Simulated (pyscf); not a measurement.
Four-centre exchange: HAs=AsH + hydrogen (H₂) → HAs=AsH + hydrogen (H₂)

Gas phase, singlet surface, charge 0. Bonds broken: As1–H3, H5–H6. Bonds formed: As1–H5, H3–H6. Optimised with ωB97X-D3(BJ)/def2-SVP in PySCF.

Transition state (Å):

```xyz
6

As     0.1026     1.0474     0.1729
As     1.2380     0.8571    -1.7640
H      0.9806     0.1912     1.3611
H     -0.0758     0.4172    -2.4047
H     -0.6474    -0.4393     0.5057
H      0.2314    -0.5625     1.1819
```

One imaginary mode, 2079i cm⁻¹; descent along it reached trans-HAs=AsH + H₂ on the reactant side and cis-HAs=AsH + H₂ on the product side.

```
bond    change  reactant side (Å)  saddle  product side
------  ------  -----------------  ------  ------------
As1–H3  breaks              1.526   1.708           3.2
H5–H6   breaks              0.761   1.116           3.5
As1–H5   forms                3.2   1.698         1.522
H3–H6    forms                3.8   1.078         0.761
```

Energies here and in the thermal table take HAs=AsH as the trans isomer on both sides. The zero reaction energies therefore hold once the cis product has relaxed to trans, and the reverse barriers are counted from trans, not from the less stable cis form that the path reaches first.

Electronic energies relative to the separated reactants (kJ/mol):

```json
[
 {"level": "ωB97X-D3(BJ)/def2-TZVP", "barrier": "248.9", "reaction energy": "0.0", "reverse barrier": "248.9"},
 {"level": "PBE/def2-TZVP", "barrier": "206.1", "reaction energy": "0.0", "reverse barrier": "206.1"},
 {"level": "r²SCAN/def2-TZVP", "barrier": "220.1", "reaction energy": "0.0", "reverse barrier": "220.1"},
 {"level": "B3LYP-D3(BJ)/def2-TZVP", "barrier": "238.8", "reaction energy": "0.0", "reverse barrier": "238.8"},
 {"level": "PBE0-D3(BJ)/def2-TZVP", "barrier": "220.6", "reaction energy": "0.0", "reverse barrier": "220.6"},
 {"level": "M06-2X/def2-TZVP", "barrier": "245.9", "reaction energy": "0.0", "reverse barrier": "245.9"},
 {"level": "ωB97M-D3(BJ)/def2-TZVP", "barrier": "244.2", "reaction energy": "0.0", "reverse barrier": "244.2"},
 {"level": "HF/def2-TZVP", "barrier": "319.8", "reaction energy": "0.0", "reverse barrier": "319.8"}
]
```

With ωB97M-D3(BJ)/def2-TZVP energies and thermal terms (ideal gas, 1 atm, RRHO with modes under 100 cm⁻¹ raised to 100, one conformer, R ln 2 for chiral ones without a mode under 150 cm⁻¹), in kJ/mol:

```
T (K)    ΔH‡    ΔG‡   ΔH   ΔG
-----  -----  -----  ---  ---
298    239.3  270.9  0.0  0.0
600    236.8  304.1  0.0  0.0
900    237.2  337.8  0.0  0.0
1200   238.8  371.1  0.0  0.0
```

One saddle was located; it need not be the lowest between these sides. Elements up to Kr have no core potential and no relativistic terms here.
